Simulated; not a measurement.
## Zinc-blende GaSb: Voigt–Reuss–Hill shear modulus by level of theory

No measured shear modulus is used here.

| level (code) | value (GPa) | cell (Å³/atom) |
|---|---|---|
| LDA | 33.5 | 27.65 |
| PBE | 29.3 | 29.99 |
| r²SCAN | 34.8 | 28.83 |
| HSE06 | 35.9 | 28.32 |

LDA, PBE: the solid has no gap at this level and was run with smeared occupations; the rows don't show whether this changes the shear modulus. Values are at the level's own equilibrium cell; HSE06 is at the measured cell, where it is under about 1.2 GPa of compression, so its small lead over r²SCAN may come from the cell. Cutoffs and k meshes differ between the levels. The program's density-functional and Hartree–Fock values are scalar-relativistic unless marked +SOC, with PAW data made under PBE.

The program is an electronic-structure code.
